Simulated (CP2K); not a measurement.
**C2H3N2 (SMILES [H]/N=C/C=[N]) at IPEA1-xTB**

What is the vertical ionisation energy of C2H3N2 at IPEA1-xTB? 

The results are computed with CP2K 2026.2.

3 further runs of the same task are left out: 3 that didn't finish.

### 1 The molecule

The species is C2H3N2 (7 atoms), meant as a doublet with charge 0. As SMILES, `[H]/N=C/C=[N]`. Geometry: relaxed at GFN2-xTB.

Bond lengths: N1–C2 1.221 Å, C2–C3 1.492 Å, C3–N4 1.249 Å, C2–H5 1.098 Å, C3–H6 1.093 Å, N4–H7 1.015 Å. Angles: N1–C2–C3 126.5°, C2–C3–N4 118.8°, N1–C2–H5 122.6°, C3–C2–H5 110.9°, C2–C3–H6 113.8°, N4–C3–H6 127.4°, C3–N4–H7 117.5°.

### 2 Energy and gradient at IPEA1-xTB

File gas.inp:

```
&global
 project gas
 run_type ENERGY_FORCE
 print_level MEDIUM
&end global

&force_eval
 method Quickstep
 &dft
  multiplicity 2
  spin_polarized T
  &qs
   method XTB
   eps_default 1.0E-10
   &xtb
    gfn_type TBLITE
    &tblite
     method IPEA1
    &end tblite
    check_atomic_charges F
   &end xtb
  &end qs
  ! isolated system
  &poisson
   periodic NONE
   poisson_solver ANALYTIC
  &end poisson
  ! SCF settings
  &scf
   scf_guess ATOMIC
   eps_scf 1.0E-06
   max_scf 150
   added_mos 4
   &diagonalization
    algorithm STANDARD
   &end diagonalization
   &mixing
    method DIRECT_P_MIXING
    alpha 0.4
   &end mixing
   &smear ON
    method FERMI_DIRAC
    electronic_temperature [K] 300
   &end smear
  &end scf
  ! extra output
  &print
   &moments
    periodic F
    reference COM
    max_moment 1
   &end moments
   &mo ON
    energies T
    occupation_numbers T
    ndigits 6
    &each
     qs_scf 0
    &end each
    add_last NUMERIC
   &end mo
   &hirshfeld OFF
   &end hirshfeld
  &end print
 &end dft
 &subsys
  ! vacuum box
  &cell
   abc 18.6 19.4 18.9
   periodic NONE
  &end cell
  &coord
   N     -1.306610    -1.677890    -0.216100
   C     -0.492090    -0.819570    -0.516380
   C      0.060460     0.233650     0.383710
   N      0.886050     1.048520    -0.079770
   H     -0.068340    -0.733530    -1.525910
   H     -0.327830     0.190540     1.404930
   H      1.248350     1.758280     0.549530
  &end coord
  &topology
   &center_coordinates
   &end center_coordinates
  &end topology
 &end subsys
 ! extra output
 &print
  &forces ON
  &end forces
 &end print
&end force_eval
```

The run is started by

```console
$ OMP_NUM_THREADS=1 cp2k.psmp -i gas.inp -o gas.out
```

Output:

```text
CP2K| version string:                                       CP2K version 2026.2
[...]
 GLOBAL| Method name                                                        CP2K
[...]
 GLOBAL| Run type                                                   ENERGY_FORCE
[...]
                             - Atoms:                                          7
[...]
                             - Spherical basis functions:                     26
[...]
 Number of electrons:                                                         11
[...]
  *** SCF run converged in    19 steps ***
[...]
  Fermi energy:                                                -0.38673911374203
[...]
 TB_DIPOLE| Moment [Debye]          1.17122321       1.68081861       0.62760062
 TB_DIPOLE| Derivative [a.u.]       0.00000000       0.00000000       0.00000000
[...]
 ENERGY| Total FORCE_EVAL ( QS ) energy [hartree]            -13.948981539096224
 FORCES| Atomic forces [hartree/bohr]
 FORCES|   Atom     x               y               z               |f|
 FORCES|      1 -3.14392563E-03 -2.58302384E-03  3.09539493E-03   5.11250920E-03
 FORCES|      2  6.42593301E-03  7.65259337E-03 -6.18878401E-04   1.00118835E-02
 FORCES|      3 -6.65531124E-03 -1.09046206E-02 -6.99047423E-03   1.45626456E-02
 FORCES|      4 -4.19357396E-04 -1.66325787E-03 -2.66341498E-03   3.16797518E-03
 FORCES|      5 -1.34171097E-03 -1.12386093E-03  1.37753157E-03   2.22729543E-03
 FORCES|      6  2.14933627E-03  2.32227203E-03 -5.86661472E-04   3.21819289E-03
 FORCES|      7  2.98503596E-03  6.29989781E-03  6.38650258E-03   9.45444695E-03
 FORCES| Sum    -1.43114687E-17  2.33320308E-16 -1.74339709E-16
 FORCES| Total atomic force                                       2.91611931E-16
[...]
```

It took 0.24 s on 1 thread of Arm Neoverse V2, shared host.

### 3 The singlet cation at the same level

File gas.inp:

```
&GLOBAL
  PROJECT_NAME gas
  RUN_TYPE ENERGY_FORCE
  PRINT_LEVEL MEDIUM
&END GLOBAL
&FORCE_EVAL
  METHOD QS
  &DFT
    CHARGE 1
    # Quickstep
    &QS
      METHOD XTB
      EPS_DEFAULT 1.0E-10
      &XTB
        GFN_TYPE TBLITE
        &TBLITE
          METHOD IPEA1
        &END TBLITE
        CHECK_ATOMIC_CHARGES F
      &END XTB
    &END QS
    &POISSON
      PERIODIC NONE
      POISSON_SOLVER ANALYTIC
    &END POISSON
    # self-consistent field
    &SCF
      SCF_GUESS ATOMIC
      EPS_SCF 1.0E-06
      MAX_SCF 150
      ADDED_MOS 2
      &DIAGONALIZATION
        ALGORITHM STANDARD
      &END DIAGONALIZATION
      &MIXING
        METHOD DIRECT_P_MIXING
        ALPHA 0.4
      &END MIXING
      &SMEAR ON
        METHOD FERMI_DIRAC
        ELECTRONIC_TEMPERATURE [K] 300
      &END SMEAR
    &END SCF
    # extra output
    &PRINT
      &MOMENTS
        PERIODIC F
        REFERENCE COM
        MAX_MOMENT 1
      &END MOMENTS
      &MO ON
        ENERGIES T
        OCCUPATION_NUMBERS T
        NDIGITS 6
        &EACH
          QS_SCF 0
        &END EACH
        ADD_LAST NUMERIC
      &END MO
      &HIRSHFELD OFF
      &END HIRSHFELD
    &END PRINT
  &END DFT
  # atoms, cell and kinds
  &SUBSYS
    &CELL
      ABC 18.6 19.4 18.9
      PERIODIC NONE
    &END CELL
    &COORD
      N     -1.306610    -1.677890    -0.216100
      C     -0.492090    -0.819570    -0.516380
      C      0.060460     0.233650     0.383710
      N      0.886050     1.048520    -0.079770
      H     -0.068340    -0.733530    -1.525910
      H     -0.327830     0.190540     1.404930
      H      1.248350     1.758280     0.549530
    &END COORD
    &TOPOLOGY
      &CENTER_COORDINATES
      &END CENTER_COORDINATES
    &END TOPOLOGY
  &END SUBSYS
  &PRINT
    &FORCES ON
    &END FORCES
  &END PRINT
&END FORCE_EVAL
```

The run is started by

```console
$ OMP_NUM_THREADS=1 cp2k.psmp -i gas.inp > gas.out 2>&1
```

Output:

```text
CP2K| version string:                                       CP2K version 2026.2
[...]
 GLOBAL| Method name                                                        CP2K
[...]
 GLOBAL| Run type                                                   ENERGY_FORCE
[...]
                             - Atoms:                                          7
[...]
                             - Spherical basis functions:                     26
[...]
 Number of electrons:                                                         20
[...]
  *** SCF run converged in    20 steps ***
[...]
  Fermi energy:                                                -0.65403704329859
[...]
 TB_DIPOLE| Moment [Debye]          1.22871508       1.73748778       0.60125194
 TB_DIPOLE| Derivative [a.u.]       0.00000000       0.00000000       0.00000000
[...]
 ENERGY| Total FORCE_EVAL ( QS ) energy [hartree]            -13.430242708733520
 FORCES| Atomic forces [hartree/bohr]
 FORCES|   Atom     x               y               z               |f|
 FORCES|      1  4.60268708E-02  4.70666885E-02 -2.02029973E-02   6.88615066E-02
 FORCES|      2 -5.51724794E-02 -6.15561285E-02  1.21220018E-02   8.35470069E-02
 FORCES|      3  3.94498994E-02  4.13786573E-02 -1.66195593E-02   5.95373630E-02
 FORCES|      4 -3.53152116E-02 -3.18424805E-02  2.69950875E-02   5.46794521E-02
 FORCES|      5 -2.41223406E-03  4.66219958E-04  8.26048828E-03   8.61811469E-03
 FORCES|      6 -8.65403305E-04 -4.88903107E-03 -8.82652315E-03   1.01271446E-02
 FORCES|      7  8.28855814E-03  9.37607431E-03 -1.72849783E-03   1.26332367E-02
 FORCES| Sum     9.88792381E-17  6.93889390E-18 -1.04083409E-17
 FORCES| Total atomic force                                       9.96673745E-17
[...]
```

Run time: 0.24 s. Hardware: 1 thread of Arm Neoverse V2, shared host.

### 4 Results

Level: IPEA1-xTB.

| quantity | value |
| --- | --- |
| doublet C2H3N2: total energy | -13.94898 Eh |
| doublet C2H3N2: dipole moment (from atomic charges alone) | 2.14 D |
| doublet C2H3N2: HOMO energy (highest over α and β) | -10.99 eV |
| doublet C2H3N2: LUMO energy (lowest over α and β) | -10.06 eV |
| doublet C2H3N2: largest force on an atom | 0.749 eV/Å |
| singlet cation: total energy | -13.43024 Eh |
| singlet cation: HOMO energy | -18.43 eV |
| singlet cation: LUMO energy | -17.16 eV |
| singlet cation: HOMO–LUMO gap | 1.27 eV |
| singlet cation: largest force on an atom | 4.296 eV/Å |
| vertical ionisation energy (to the singlet cation) | 14.116 eV |

Removing an electron at fixed nuclei costs 14.12 eV (326 kcal/mol). The largest force (doublet C2H3N2) is 0.75 eV/Å: the shape isn't a stationary point for this species at this level. Only the singlet of the ionised species was computed; a triplet could lie lower. No empirical shift is applied, and without it xTB methods put this difference several eV too high. The dipole (doublet C2H3N2) comes from point charges on the atoms alone, without atomic dipoles, so it is partial.
